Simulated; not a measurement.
# CH4MgO: molecular dynamics, part 2 of 2

Aim: follow the molecule's vibrations and see whether its bonds hold. The start is relaxed first. Runs: 250 steps of 1 fs at constant energy, with velocities drawn for 400 K; 250 steps of 1 fs at constant energy, with velocities drawn for 300 K. SMILES of the start: C[O][MgH].

RKS B3LYP-D4/STO-3G. Earlier steps stand in the parts before.

**8. Run 2**

250 steps of 1 fs at constant energy, with velocities drawn for 300 K, from the relaxed start.

Input file input.yaml:

```yaml
crystal:
  periodic: [false, false, false]
  atoms:
    - { symbol: C, position_ang: [-0.572757, 0.764493, -0.038301] }
    - { symbol: O, position_ang: [-0.589264, -0.53384, 0.594923] }
    - { symbol: Mg, position_ang: [0.879463, -1.45611, 0.178767] }
    - { symbol: H, position_ang: [-0.55778, 0.75029, -1.159833] }
    - { symbol: H, position_ang: [0.276313, 1.433257, 0.261879] }
    - { symbol: H, position_ang: [-1.496142, 1.328796, 0.232356] }
    - { symbol: H, position_ang: [2.121466, -2.354884, -0.115691] }
basis:
  gaussian: { orbitals: STO-3G }
hamiltonian:
  xc: b3lyp
  dispersion: d4
md:
  timestep: 1.0
  n_steps: 250
  ensemble: nve
  temperature: 300.0
  initial_velocities: maxwell_boltzmann
  seed: 134791
scf:
  lower_state_search: "off"
```

Started as:

```
> dft run input.yaml --threads 1 --pin off --max-ram 2048MiB --backend cpu --events-out ev --progress --plain --runs-dir out
```

What it wrote, shortened:

```text
Warning: RAYON_NUM_THREADS=1 ignored (pool sized by the plan → 1); use --threads N
[...]
Functional definition: B3LYP
[...]
311 factors; integrals over basis functions are off by at most 7.6e-5 eV
[...]
mean field -8484.07243676 eV, -311.7839113402 hartree, gradient 1.2e-6 eV, S^2 0.000000; 0 other end points of the search recorded, 0 dependent functions left out
[...]
reference -8484.07259917 eV, -311.7839173084 hartree; 15, 15 occupied and 8, 8 virtual orbitals, 311 factors
md step     0: t =     0.00 fs  T =   300.0 K  F+E_penalty+E_count = -8484.21517146 eV  E_kin = 0.193890 eV  conserved = -8484.02128147 eV  (12 SCF iters)
[...]
md step    17: t =    17.00 fs  T =   146.7 K  F+E_penalty+E_count = -8484.11357733 eV  E_kin = 0.094826 eV  conserved = -8484.01875119 eV  (21 SCF iters, 29 dispersion substeps)
[...]
md step    34: t =    34.00 fs  T =    43.2 K  F+E_penalty+E_count = -8484.04457625 eV  E_kin = 0.027933 eV  conserved = -8484.01664351 eV  (13 SCF iters, 29 dispersion substeps)
[...]
md step    51: t =    51.00 fs  T =   154.1 K  F+E_penalty+E_count = -8484.11916816 eV  E_kin = 0.099600 eV  conserved = -8484.01956767 eV  (21 SCF iters, 29 dispersion substeps)
[...]
md step    68: t =    68.00 fs  T =   204.5 K  F+E_penalty+E_count = -8484.15147587 eV  E_kin = 0.132185 eV  conserved = -8484.01929087 eV  (21 SCF iters, 29 dispersion substeps)
md step    69: t =    69.00 fs  T =   213.9 K  F+E_penalty+E_count = -8484.15762301 eV  E_kin = 0.138260 eV  conserved = -8484.01936331 eV  (21 SCF iters, 29 dispersion substeps)
md step    70: t =    70.00 fs  T =   203.4 K  F+E_penalty+E_count = -8484.15075861 eV  E_kin = 0.131468 eV  conserved = -8484.01929046 eV  (21 SCF iters, 29 dispersion substeps)
```

**9. The output, continued: dynamics from the start**

The log, continued, shortened:

```text
md step    71: t =    71.00 fs  T =   175.5 K  F+E_penalty+E_count = -8484.13240289 eV  E_kin = 0.113436 eV  conserved = -8484.01896663 eV  (21 SCF iters, 29 dispersion substeps)
[...]
md step    93: t =    93.00 fs  T =   141.2 K  F+E_penalty+E_count = -8484.10906480 eV  E_kin = 0.091256 eV  conserved = -8484.01780910 eV  (21 SCF iters, 29 dispersion substeps)
[...]
md step   115: t =   115.00 fs  T =   137.8 K  F+E_penalty+E_count = -8484.10767749 eV  E_kin = 0.089044 eV  conserved = -8484.01863398 eV  (21 SCF iters, 29 dispersion substeps)
[...]
md step   137: t =   137.00 fs  T =   173.4 K  F+E_penalty+E_count = -8484.13191469 eV  E_kin = 0.112094 eV  conserved = -8484.01982022 eV  (21 SCF iters, 29 dispersion substeps)
[...]
md step   159: t =   159.00 fs  T =   201.1 K  F+E_penalty+E_count = -8484.14925240 eV  E_kin = 0.129968 eV  conserved = -8484.01928414 eV  (21 SCF iters, 29 dispersion substeps)
md step   160: t =   160.00 fs  T =   187.5 K  F+E_penalty+E_count = -8484.13985883 eV  E_kin = 0.121164 eV  conserved = -8484.01869454 eV  (21 SCF iters, 29 dispersion substeps)
md step   161: t =   161.00 fs  T =   172.0 K  F+E_penalty+E_count = -8484.12910040 eV  E_kin = 0.111142 eV  conserved = -8484.01795804 eV  (21 SCF iters, 29 dispersion substeps)
```

**10. The output, continued: dynamics from the start**

Output, continued, shortened:

```text
md step   162: t =   162.00 fs  T =   170.0 K  F+E_penalty+E_count = -8484.12766319 eV  E_kin = 0.109848 eV  conserved = -8484.01781512 eV  (21 SCF iters, 29 dispersion substeps)
[...]
md step   181: t =   181.00 fs  T =    67.1 K  F+E_penalty+E_count = -8484.06117491 eV  E_kin = 0.043355 eV  conserved = -8484.01782023 eV  (21 SCF iters, 29 dispersion substeps)
[...]
md step   200: t =   200.00 fs  T =   137.9 K  F+E_penalty+E_count = -8484.10826116 eV  E_kin = 0.089096 eV  conserved = -8484.01916557 eV  (21 SCF iters, 29 dispersion substeps)
[...]
md step   219: t =   219.00 fs  T =   101.6 K  F+E_penalty+E_count = -8484.08252890 eV  E_kin = 0.065640 eV  conserved = -8484.01688880 eV  (21 SCF iters, 29 dispersion substeps)
[...]
Total energy: -8484.12175854 eV, -311.7857238821 hartree
Atom 0 at    -0.578454     0.776445    -0.037778 Å, force     1.555418    -1.457946    -0.610912 eV/Å
Atom 1 at    -0.581496    -0.551905     0.599033 Å, force    -0.893113     1.168457    -0.173371 eV/Å
Atom 2 at     0.869326    -1.453727     0.176172 Å, force     0.436524    -0.144909    -0.082172 eV/Å
Atom 3 at    -0.497846     0.765224    -1.158253 Å, force    -0.630296    -0.213709    -0.004518 eV/Å
Atom 4 at     0.320525     1.382030     0.201388 Å, force     0.053864     0.448802     0.659605 eV/Å
Atom 5 at    -1.461577     1.363406     0.219126 Å, force    -0.650319     0.341129     0.269904 eV/Å
Atom 6 at     2.171768    -2.266355    -0.052450 Å, force     0.127921    -0.141824    -0.058536 eV/Å
Dipole moment:     0.144308    -0.068291    -0.119322 e Å
Checks for a lower state left out: stability, starts, cluster_reference, orbital_swaps, neighbouring_geometries, increment
```

Run time: 2.5 min. Hardware: 1 thread of Arm Neoverse V2, shared host; peak memory 0.073 GiB.

**11. Frames and traces**

The trajectory, every 18 steps (energies from step 0):

| time (fs) | T (K) | potential energy change (meV/atom) | total energy change (meV/atom) |
| --- | --- | --- | --- |
| 0.0 | 300 | 0.0 | 0.00 |
| 18.0 | 114 | 17.8 | 0.59 |
| 36.0 | 109 | 17.9 | 0.32 |
| 54.0 | 119 | 17.2 | 0.56 |
| 72.0 | 139 | 15.3 | 0.43 |
| 90.0 | 173 | 12.1 | 0.34 |
| 108.0 | 165 | 12.9 | 0.37 |
| 126.0 | 136 | 15.5 | 0.32 |
| 144.0 | 145 | 14.7 | 0.38 |
| 162.0 | 170 | 12.5 | 0.50 |
| 180.0 | 99 | 19.0 | 0.37 |
| 198.0 | 95 | 19.5 | 0.55 |
| 216.0 | 214 | 8.1 | 0.19 |
| 234.0 | 161 | 13.2 | 0.38 |
| 250.0 | 159 | 13.4 | 0.37 |

time (fs), T (K) and a bar:
```
      0.0        300 ##############################
     11.0        211 ###################
     22.0        100 #####
     33.0         64 #
     43.0        160 #############
     54.0        119 #######
     65.0        105 ######
     76.0        138 ##########
     87.0        187 ################
     98.0        160 ############
    109.0        131 #########
    120.0        168 ##############
    130.0        147 ###########
    141.0         60 
    152.0         76 ##
    163.0        184 ###############
    174.0        228 #####################
    185.0        192 #################
    196.0        123 ########
    207.0        147 ###########
    217.0        184 ###############
    228.0        159 ############
    239.0        119 #######
    250.0        159 ############
```

Maxima of the velocity power spectrum (cm⁻¹, relative height; resolution about 270 cm⁻¹): 230 (25), 370 (25), 1200 (100), 1700 (70), 2330 (19), 3240 (29).

**12. Snapshots as a file**

Positions (Å) and forces (eV/Å):

```xyz
7
time_fs=31.0 T=185 dE=0.0757
C    -0.633    0.791   -0.022    0.889   -0.074   -0.642
O    -0.544   -0.509    0.564   -0.542   -0.215    0.465
Mg    0.891   -1.481    0.193    0.330   -0.315   -0.317
H    -0.491    0.795   -1.132   -0.400    0.039   -0.245
H     0.172    1.485    0.309    0.023    0.425    0.412
H    -1.603    1.312    0.173    0.052   -0.264    0.123
H     2.007   -2.550   -0.188   -0.352    0.404    0.203
7
time_fs=62.0 T=84 dE=0.1425
C    -0.619    0.781   -0.022   -0.060    0.113   -0.416
O    -0.547   -0.501    0.591   -0.508   -0.857    0.536
Mg    0.881   -1.483    0.162    0.214   -0.055    0.253
H    -0.478    0.716   -1.123    0.311    0.560   -0.396
H     0.120    1.477    0.412    0.565    0.632   -0.255
H    -1.589    1.344    0.079   -0.065   -0.716    0.370
H     2.139   -2.457    0.115   -0.458    0.323   -0.092
7
time_fs=94.0 T=151 dE=0.0995
C    -0.561    0.737   -0.033   -0.423    0.850   -1.138
O    -0.605   -0.517    0.604    0.471   -1.566    0.583
Mg    0.881   -1.451    0.181   -0.720    0.398    0.133
H    -0.380    0.722   -1.144   -0.567   -0.152   -0.199
H     0.255    1.409    0.272    0.384    0.714    0.829
H    -1.537    1.285    0.131    0.584   -0.053   -0.183
H     2.074   -2.312   -0.291    0.270   -0.190   -0.025
7
time_fs=125.0 T=99 dE=0.1340
C    -0.510    0.704   -0.044   -2.200    1.199   -0.320
O    -0.631   -0.530    0.615    0.756   -1.976    0.609
Mg    0.871   -1.427    0.174   -0.885    0.336    0.322
H    -0.522    0.666   -1.158    0.438    0.113   -0.336
H     0.292    1.365    0.287    1.191    0.611    0.021
H    -1.432    1.304    0.191    0.147    0.074   -0.147
H     2.107   -2.225   -0.237    0.553   -0.356   -0.148
7
time_fs=156.0 T=152 dE=0.0984
C    -0.546    0.735   -0.033   -1.328    0.660   -0.532
O    -0.609   -0.518    0.598    0.837   -2.052    0.409
Mg    0.875   -1.452    0.167   -0.508    0.316    0.349
H    -0.619    0.732   -1.149    0.019   -0.011   -0.239
H     0.308    1.375    0.199    0.987    0.646    0.285
H    -1.438    1.298    0.311   -0.135    0.579   -0.168
H     2.204   -2.242    0.037    0.128   -0.137   -0.103
7
time_fs=188.0 T=171 dE=0.0868
C    -0.618    0.793   -0.020    1.041   -0.655   -1.228
O    -0.575   -0.519    0.546    0.158   -0.597    0.287
Mg    0.900   -1.476    0.203    0.028   -0.153   -0.291
H    -0.717    0.829   -1.140   -0.401   -0.196    0.021
H     0.286    1.409    0.124    0.459    0.500    0.557
H    -1.456    1.355    0.379   -0.885    0.663    0.427
H     2.046   -2.520   -0.173   -0.399    0.437    0.227
7
time_fs=219.0 T=102 dE=0.1326
C    -0.622    0.806   -0.025    1.066   -1.691   -0.365
O    -0.557   -0.532    0.559   -0.831    0.626    0.155
Mg    0.890   -1.476    0.183    0.496   -0.313   -0.029
H    -0.748    0.764   -1.138    0.384    0.386    0.021
H     0.264    1.404    0.251    0.530    0.500   -0.485
H    -1.446    1.423    0.314   -1.274    0.165    0.728
H     2.107   -2.492    0.084   -0.371    0.327   -0.025
7
time_fs=250.0 T=159 dE=0.0936
C    -0.579    0.776   -0.038    1.555   -1.458   -0.611
O    -0.582   -0.552    0.599   -0.893    1.169   -0.173
Mg    0.869   -1.454    0.176    0.436   -0.145   -0.082
H    -0.498    0.765   -1.158   -0.630   -0.214   -0.004
H     0.321    1.382    0.201    0.054    0.449    0.660
H    -1.462    1.363    0.219   -0.650    0.341    0.270
H     2.172   -2.266   -0.052    0.128   -0.142   -0.059
```

On run 2: The temperature starts at 300 K and averages 150 K in the second half, where it ranges from 55 to 256 K; a mean near half the start is what vibrations about a minimum give, since they share energy equally between motion and strain. The total energy strays from its start by at most 0.67 meV/atom, 4.9 % of the mean kinetic energy, fair for a step of 1 fs. The bonding pattern survives the run.

**13. What came out**

The summary covers parts 1 to 2.

| quantity | value |
| --- | --- |
| relaxation of the start | 5 moves, 1.220 eV lower |
| run 1: length | 250 steps of 1 fs |
| run 1: temperature, first and last step | 400 and 239 K |
| run 1: temperature, second half | mean 199 K, from 67 to 343 K |
| run 1: potential energy, second half | +19 meV/atom from this run's first step |
| run 1: largest change of the total energy | 0.87 meV/atom |
| run 1: bonds formed or broken | 0 |
| run 2: length | 250 steps of 1 fs |
| run 2: temperature, first and last step | 300 and 159 K |
| run 2: temperature, second half | mean 150 K, from 55 to 256 K |
| run 2: potential energy, second half | +14 meV/atom from this run's first step |
| run 2: largest change of the total energy | 0.67 meV/atom |
| run 2: bonds formed or broken | 0 |

What this shows: Mean temperatures of the second halves: 199 K, 150 K. No bond formed or broke in any run. A run of 250 fs with 7 atoms shows the motion but fixes no equilibrium value. The nuclei move classically, without zero-point motion, which matters most for hydrogen. In so small a basis the energies are only a sketch.
